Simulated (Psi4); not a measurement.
# BH2Cl (SMILES BCl) at TPSSh/def2-TZVP, part 2 of 2

Psi4 1.11. The steps go on from the part before.

**3. The doublet cation: the energy at UTPSSh/def2-TZVP**

bclh2.xyz

```xyz
4
BClH2
B     -0.116700     0.021700    -0.075300
Cl     1.365000    -0.395300     0.721200
H     -1.106200    -0.559500     0.240400
H     -0.086600     0.872800    -0.906600
```

calc.py

```python
import psi4

psi4.set_memory(1600000000)
psi4.set_num_threads(1)
psi4.set_output_file('run.log', False)

with open('bclh2.xyz') as f:
    atoms = ''.join(f.readlines()[2:])
m = psi4.geometry('1 2\n' + atoms + 'symmetry c1')

psi4.set_options({
    'basis': 'def2-TZVP',
    'reference': 'uks',
    'puream': True,
    'e_convergence': 1e-09,
    'd_convergence': 1e-08,
    'scf_type': 'pk',
    'dft_radial_points': 99,
    'dft_spherical_points': 590,
    'maxiter': 200,
})

e_tot, wfn = psi4.energy("tpssh", return_wfn=True)
psi4.oeprop(wfn, "DIPOLE", "QUADRUPOLE", "MAYER_INDICES", title="TPSSH")
print('E =', round(e_tot, 9))
```

The run is started by

```console
python calc.py
```

run.log:

```text
h
    h
    h

    -----------------------------------------------------------------------

    Memory:     1.5 GiB
    Threads:    1
                ecpint, einsums, f̶o̶r̶t̶e̶, gauxc, gcp, g̶d̶m̶a̶, geometric, g̶p̶u̶_̶d̶f̶c̶c̶,
                i̶n̶t̶e̶g̶r̶a̶t̶o̶r̶x̶x̶, i̶p̶i̶, libefp, m̶d̶i̶, m̶p̶2̶d̶, m̶r̶c̶c̶, ooo,
                o̶p̶e̶n̶f̶e̶r̶m̶i̶o̶n̶p̶s̶i̶4̶, pcmsolver, p̶s̶i̶4̶f̶o̶c̶k̶c̶i̶, p̶s̶i̶x̶a̶s̶,
                p̶y̶e̶i̶n̶s̶u̶m̶s̶, r̶e̶s̶p̶, s̶i̶m̶i̶n̶t̶, s̶n̶s̶m̶p̶2̶,
                v̶2̶r̶d̶m̶_̶c̶a̶s̶s̶c̶f̶

   => Loading Basis Set <=

    Name: DEF2-TZVP
    Role: ORBITAL
    Keyword: BASIS

         ---------------------------------------------------------
                                   SCF
                              UKS Reference
                        1 Threads,   1525 MiB Core
         ---------------------------------------------------------

  ==> Geometry <==

    Molecular point group: c1
    Full point group: C1

    Geometry (in Angstrom), charge = 1, multiplicity = 2:

       Center              X                  Y                   Z               Mass
    ------------   -----------------  -----------------  -----------------  -----------------
         B           -1.059437533488     0.298163453928    -0.569512144441    11.009305360000
         CL           0.422262466512    -0.118836546072     0.226987855559    34.968852682000
         H           -2.048937533488    -0.283036546072    -0.253812144441     1.007825032230
         H           -1.029337533488     1.149263453928    -1.400812144441     1.007825032230

  Running in c1 symmetry.

  Rotational constants: A =      7.59155  B =      0.52730  C =      0.49305 [cm^-1]
  Rotational constants: A = 227588.80103  B =  15807.98985  C =  14781.30193 [MHz]
  Nuclear repulsion =   37.783015982108225

  Charge       = 1
  Multiplicity = 2
  Electrons    = 23
  Nalpha       = 12
  Nbeta        = 11

  ==> Algorithm <==

  SCF Algorithm Type is PK.
  DIIS enabled.
  MOM disabled.
  Fractional occupation disabled.
  Guess Type is SAD.
  Energy threshold   = 1.00e-09
  Density threshold  = 1.00e-08
  Integral threshold = 1.00e-12

  ==> Primary Basis <==

  Basis Set: DEF2-TZVP
    Blend: DEF2-TZVP
    Number of shells: 32
    Number of basis functions: 80
    Number of Cartesian functions: 90
    Spherical Harmonics?: true
    Max angular momentum: 3

  ==> DFT Potential <==

   => LibXC <=

    Version 7.1.2

   => Composite Functional: TPSSH <=

    TPSSh Hyb-GGA Exchange-Correlation Functional

    Deriv               =              1
    GGA                 =           TRUE
    Meta                =           TRUE

    Exchange Hybrid     =           TRUE
    MP2 Hybrid          =          FALSE

   => Exchange Functionals <=

    0.9000   Tao, Perdew, Staroverov & Scuseria

   => Exact (HF) Exchange <=

    0.1000               HF

   => Correlation Functionals <=

    1.0000   Tao, Perdew, Staroverov & Scuseria

   => LibXC Density Thresholds  <==

    XC_HYB_MGGA_XC_TPSSH:  1.00E-15

   => Molecular Quadrature <=

    Radial Scheme          =       TREUTLER
    Pruning Scheme         =           NONE
    Nuclear Scheme         =       TREUTLER

    Blocking Scheme        =         OCTREE
    BS radius alpha        =              1
    Pruning alpha          =              1
    Radial Points          =             99
    Spherical Points       =            590
    Total Points           =         223915
    Total Blocks           =           1676
    Max Points             =            256
    Max Functions          =             80
    Weights Tolerance      =       1.00E-15

  ==> Integral Setup <==

  Using in-core PK algorithm.
   Calculation information:
      Number of atoms:                   4
      Number of AO shells:              32
      Number of primitives:             59
      Number of atomic orbitals:        90
      Number of basis functions:        80

      Integral cutoff                 1.00e-12
      Number of threads:                 1

  Performing in-core PK
  Using 10500840 doubles for integral storage.
  We computed 136271 shell quartets total.
  Whereas there are 139656 unique shell quartets.

  ==> DiskJK: Disk-Based J/K Matrices <==

    J tasked:                  Yes
    K tasked:                  Yes
    wK tasked:                  No
    Memory [MiB]:              312
    Schwarz Cutoff:          1E-12

  Cached 50.0% of DFT collocation blocks in 0.551 [GiB].

  Minimum eigenvalue in the overlap matrix is 2.0659291384E-03.
  Reciprocal condition number of the overlap matrix is 3.7573951081E-04.
    Using symmetric orthogonalization.

  ==> Pre-Iterations <==

  SCF Guess: Superposition of Atomic Densities via on-the-fly atomic UHF (no occupation information).

   -------------------------
    Irrep   Nso     Nmo
   -------------------------
     A         80      80
   -------------------------
    Total      80      80
   -------------------------

  ==> Iterations <==

                        Total Energy        Delta E     RMS |[F,P]|

   @UKS iter SAD:  -485.93684300772958   -4.85937e+02   0.00000e+00
   @UKS iter   1:  -485.77389885870707    1.62944e-01   5.24933e-03 DIIS/ADIIS
   @UKS iter   2:  -485.49131712986241    2.82582e-01   9.19433e-03 DIIS/ADIIS
   @UKS iter   3:  -485.89746532358788   -4.06148e-01   8.32858e-04 DIIS/ADIIS
   @UKS iter   4:  -485.89901456351674   -1.54924e-03   1.63433e-04 DIIS/ADIIS
   @UKS iter   5:  -485.89913892587191   -1.24362e-04   4.19632e-05 DIIS
   @UKS iter   6:  -485.89914470804348   -5.78217e-06   2.54940e-05 DIIS
   @UKS iter   7:  -485.89914751870083   -2.81066e-06   4.27546e-06 DIIS
   @UKS iter   8:  -485.89914761365117   -9.49503e-08   8.97937e-07 DIIS
   @UKS iter   9:  -485.89914761992310   -6.27193e-09   5.91729e-07 DIIS
   @UKS iter  10:  -485.89914762142195   -1.49885e-09   2.16198e-07 DIIS
   @UKS iter  11:  -485.89914762162255   -2.00600e-10   2.41773e-08 DIIS
   @UKS iter  12:  -485.89914762162573   -3.18323e-12   2.19928e-09 DIIS
  Energy and wave function converged.

  ==> Post-Iterations <==

   Electrons on quadrature grid:
      Nalpha   =   12.0000000379 ; deviation = 3.792e-08
      Nbeta    =   11.0000000270 ; deviation = 2.699e-08
      Ntotal   =   23.0000000649 ; deviation = 6.491e-08

   @Spin Contamination Metric:   5.483179461E-03
   @S^2 Expected:                7.500000000E-01
   @S^2 Observed:                7.554831795E-01
   @S   Expected:                5.000000000E-01
   @S   Observed:                5.000000000E-01

    Orbital Energies [Eh]
    ---------------------

    Alpha Occupied:

       1A   -101.740676     2A     -9.738300     3A     -7.489227
       4A     -7.479734     5A     -7.475742     6A     -7.051539
       7A     -1.158065     8A     -0.810191     9A     -0.712255
      10A     -0.689547    11A     -0.649508    12A     -0.621875

    Alpha Virtual:

      13A     -0.348198    14A     -0.194315    15A     -0.152393
      16A     -0.104374    17A     -0.102667    18A     -0.083856
      19A     -0.079048    20A     -0.062516    21A      0.018187
      22A      0.035481    23A      0.046251    24A      0.064084
      25A      0.067244    26A      0.149870    27A      0.182113
      28A      0.212481    29A      0.256796    30A      0.296286
      31A      0.351710    32A      0.373874    33A      0.438085
      34A      0.470027    35A      0.480283    36A      0.489462
      37A      0.617014    38A      0.656239    39A      0.714634
      40A      0.773935    41A      1.193368    42A      1.208753
      43A      1.318666    44A      1.341669    45A      1.391982
      46A      1.393901    47A      1.399079    48A      1.458103
      49A      1.463094    50A      1.508187    51A      1.514071
      52A      1.544722    53A      1.564157    54A      1.586095
      55A      1.599351    56A      1.703678    57A      1.720796
      58A      1.730159    59A      1.774791    60A      1.888671
      61A      1.913188    62A      1.946567    63A      2.044169
      64A      2.102911    65A      2.105146    66A      2.232410
      67A      2.237630    68A      2.248197    69A      2.566702
      70A      2.644262    71A      2.706678    72A      2.724432
      73A      2.926264    74A      2.968084    75A      3.128616
      76A     10.365821    77A     10.390971    78A     10.834186
      79A     14.135594    80A     24.523479

    Beta Occupied:

       1A   -101.735525     2A     -9.734128     3A     -7.477125
       4A     -7.474635     5A     -7.473041     6A     -7.051001
       7A     -1.129702     8A     -0.790505     9A     -0.670596
      10A     -0.660570    11A     -0.640410

    Beta Virtual:

      12A     -0.532662    13A     -0.346881    14A     -0.183961
      15A     -0.147711    16A     -0.092976    17A     -0.091911
      18A     -0.079043    19A     -0.063086    20A     -0.061511
      21A      0.039400    22A      0.039886    23A      0.065743
      24A      0.066879    25A      0.099059    26A      0.154092
      27A      0.206851    28A      0.225350    29A      0.275929
      30A      0.303732    31A      0.378331    32A      0.382895
      33A      0.441883    34A      0.478569    35A      0.496703
      36A      0.500963    37A      0.625844    38A      0.656700
      39A      0.728425    40A      0.778138    41A      1.211616
      42A      1.224502    43A      1.334752    44A      1.343913
      45A      1.410357    46A      1.411095    47A      1.416432
      48A      1.475188    49A      1.482675    50A      1.518444
      51A      1.523636    52A      1.564869    53A      1.573779
      54A      1.591979    55A      1.614176    56A      1.714242
      57A      1.745613    58A      1.760079    59A      1.807478
      60A      1.912091    61A      1.925940    62A      1.977632
      63A      2.056345    64A      2.119102    65A      2.124630
      66A      2.251159    67A      2.251937    68A      2.271746
      69A      2.593070    70A      2.654103    71A      2.715021
      72A      2.731638    73A      2.938730    74A      2.987669
      75A      3.143733    76A     10.373404    77A     10.415623
      78A     10.842384    79A     14.135453    80A     24.533558

    Final Occupation by Irrep:
              A
    DOCC [    11 ]
    SOCC [     1 ]
    NA   [    12 ]
    NB   [    11 ]

  @UKS Final Energy:  -485.89914762162573

   => Energetics <=

    Nuclear Repulsion Energy =             37.7830159821082248
    One-Electron Energy =                -736.7709814397321679
    Two-Electron Energy =                 242.6430007638118127
    DFT Exchange-Correlation Energy =     -29.5541829278136703
    Empirical Dispersion Energy =           0.0000000000000000
    VV10 Nonlocal Energy =                  0.0000000000000000
    Total Energy =                       -485.8991476216257297

  UHF NO Occupations:
  HONO-2 :   10  A 1.9992248
  HONO-1 :   11  A 1.9989925
  HONO-0 :   12  A 1.0000000
  LUNO+0 :   13  A 0.0010075
  LUNO+1 :   14  A 0.0007752
  LUNO+2 :   15  A 0.0007255
  LUNO+3 :   16  A 0.0001600

Computation Completed

Properties will be evaluated at   0.000000,   0.000000,   0.000000 [a0]

Properties computed using the SCF density matrix

 Multipole Moments:

 ------------------------------------------------------------------------------------
     Multipole            Electronic (a.u.)      Nuclear  (a.u.)        Total (a.u.)
 ------------------------------------------------------------------------------------

 L = 1.  Multiply by 2.5417464519 to convert [e a0] to [Debye]
 Dipole X            :          1.3620797           -2.2620037           -0.8999240
 Dipole Y            :         -0.3832965            0.6365030            0.2532065
 Dipole Z            :          0.7321325           -1.2158337           -0.4837011
 Magnitude           :                                                    1.0525889

 ------------------------------------------------------------------------------------

	total time  =         24 seconds =       0.40 minutes

Properties will be evaluated at   0.000000,   0.000000,   0.000000 [a0]

Properties computed using the TPSSH density matrix

 Multipole Moments:

 ------------------------------------------------------------------------------------
     Multipole            Electronic (a.u.)      Nuclear  (a.u.)        Total (a.u.)
 ------------------------------------------------------------------------------------

 L = 1.  Multiply by 2.5417464519 to convert [e a0] to [Debye]
 Dipole X            :          1.3620797           -2.2620037           -0.8999240
 Dipole Y            :         -0.3832965            0.6365030            0.2532065
 Dipole Z            :          0.7321325           -1.2158337           -0.4837011
 Magnitude           :                                                    1.0525889

 L = 2.  Multiply by 1.3450342976 to convert [e a0^2] to [Debye ang]
 Quadrupole XX       :        -57.3906590           49.6410695           -7.7495894
 Quadrupole XY       :         10.1093351          -10.8401358           -0.7308007
 Quadrupole XZ       :        -21.7341647           23.5982754            1.8641107
 Quadrupole YY       :        -18.6771198            7.4474540          -11.2296659
 Quadrupole YZ       :          9.0679137          -10.1620661           -1.0941524
 Quadrupole ZZ       :        -26.7396632           16.1566220          -10.5830412
 Traceless XX        :        -23.1215116           25.2260210            2.1045094
 Traceless YY        :         15.5920275          -16.9675945           -1.3755670
 Traceless ZZ        :          7.5294841           -8.2584265           -0.7289424

 ------------------------------------------------------------------------------------

  Mayer Bond Indices:

  Total Bond Index:
  Irrep: 1 Size: 4 x 4

                 1                   2                   3                   4

    1     0.00000000000000     1.44633577753730     0.82165310955721     0.82172406319227
    2     1.44633577753730     0.00000000000000     0.09560474251848     0.09556526826478
    3     0.82165310955721     0.09560474251848     0.00000000000000     0.00542227768165
    4     0.82172406319227     0.09556526826478     0.00542227768165     0.00000000000000

  Alpha Contribution:
  Irrep: 1 Size: 4 x 4

                 1                   2                   3                   4

    1     0.00000000000000     0.59243288382281     0.48769015135472     0.48768976082088
    2     0.59243288382281     0.00000000000000     0.00439267220649     0.00439102571758
    3     0.48769015135472     0.00439267220649     0.00000000000000    -0.00111054640746
    4     0.48768976082088     0.00439102571758    -0.00111054640746     0.00000000000000

  Beta Contribution:
  Irrep: 1 Size: 4 x 4

                 1                   2                   3                   4

    1     0.00000000000000     0.85390289371448     0.33396295820249     0.33403430237138
    2     0.85390289371448     0.00000000000000     0.09121207031199     0.09117424254720
    3     0.33396295820249     0.09121207031199     0.00000000000000     0.00653282408912
    4     0.33403430237138     0.09117424254720     0.00653282408912     0.00000000000000

  Atomic Valences:

 #  #
 Irrep: 1
      1:    3.089712950286784
      2:    1.637505788320561
      3:    0.922680129757344
      4:    0.922711609138707
```

Standard output:

```text
E = -485.899147622
```

Wall time 26 s (1 thread of Intel Xeon 6975P-C (Granite Rapids), shared host); peak memory 0.86 GiB.

**4. Summary of results**

The summary covers parts 1 to 2.

At TPSSh/def2-TZVP:

| quantity | value |
| --- | --- |
| singlet BH2Cl: total energy | -486.31187 Eh |
| singlet BH2Cl: dipole moment | 0.52 D |
| singlet BH2Cl: HOMO energy | -7.97 eV |
| singlet BH2Cl: LUMO energy | -2.21 eV |
| singlet BH2Cl: HOMO–LUMO gap | 5.76 eV |
| singlet BH2Cl: largest force on an atom | 0.292 eV/Å |
| doublet cation: total energy | -485.89915 Eh |
| doublet cation: HOMO energy (highest over α and β) | -16.92 eV |
| doublet cation: LUMO energy (lowest over α and β) | -14.49 eV |
| doublet cation: ⟨S²⟩ | 0.755 |
| vertical ionisation energy (to the doublet cation) | 11.231 eV |

The vertical ionisation energy comes to 11.23 eV (259 kcal/mol). The largest force (singlet BH2Cl) is 0.29 eV/Å: the shape isn't a stationary point for this species at this level. −ε(HOMO) before ionisation, 7.97 eV, is 3.26 eV below this ionisation energy.
